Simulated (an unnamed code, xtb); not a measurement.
## Relative energy of two structures of C2F2S

Structure I is a triplet given by its coordinates and structure II is `FC(F)=C=S`, a singlet. Both are isolated molecules in the gas phase, relaxed with B3LYP-D3(BJ)/6-311G**.

I (Å):

```xyz
5

C    -0.5498   -0.1183   -0.2746
C     0.5872    0.5414    0.0211
F     0.6170    1.7387    0.5595
F     1.8217    0.1117   -0.1728
S    -0.9580   -1.5357   -0.9121
```

Close contacts (Å): C1–C2 1.35, C1–S5 1.61, C2–F3 1.31, C2–F4 1.32.

II (Å):

```yaml
atoms:
  - { symbol: C, position_ang: [-0.2340, -0.3552, -0.3805] }
  - { symbol: C, position_ang: [0.6815, 0.5009, 0.0021] }
  - { symbol: F, position_ang: [0.4099, 1.6849, 0.5364] }
  - { symbol: F, position_ang: [1.9866, 0.2836, -0.1003] }
  - { symbol: S, position_ang: [-1.3259, -1.3765, -0.8365] }
```

Problem. Estimate which is lower in electronic energy at CCSD(T)/def2-TZVP, and by roughly how much.

Solution. The CCSD(T)/def2-TZVP calculation puts structure II lower, by 21.8 kcal/mol.

The same difference at several levels:

```csv
level,geometry,E(II) − E(I) (kcal/mol),departure from the last row (kcal/mol),"job, with rough time for the two"
B3LYP-D3(BJ)/6-311G**,B3LYP-D3(BJ)/6-311G**,−16.3,+5.4,"optimisation, 47 s"
HF/def2-TZVP,B3LYP-D3(BJ)/6-311G**,−2.5,+19.3,part of the CCSD(T) run
MP2/def2-TZVP,B3LYP-D3(BJ)/6-311G**,−28.2,−6.4,part of the CCSD(T) run
CCSD(T)/def2-TZVP,B3LYP-D3(BJ)/6-311G**,−21.8,,"single point, 4 min"
```

None of the levels shown reverses the order. The largest departure from CCSD(T)/def2-TZVP is that of HF/def2-TZVP, 19.3 kcal/mol. Levels run at GFN2-xTB geometries aren't shown.

With harmonic frequencies from B3LYP-D3(BJ)/6-311G** (ideal gas, rigid rotor, one conformer each, 298.15 K, 1 atm): the zero-point term adds +0.4 kcal/mol; ΔH is −21.4 and ΔG −20.4 kcal/mol.

Open shells are spin-unrestricted. The correlated steps freeze 9 core orbitals. ΔG holds the spin degeneracy. Codes used: unnamed code; the last row on 2 threads of Arm Neoverse V1 on a shared host.

Cost: 10 timed runs behind this (inputs of 5 atoms), on 2 threads of Arm Neoverse V1. The machines were shared, so the times are rough. The unnamed code was a development build.
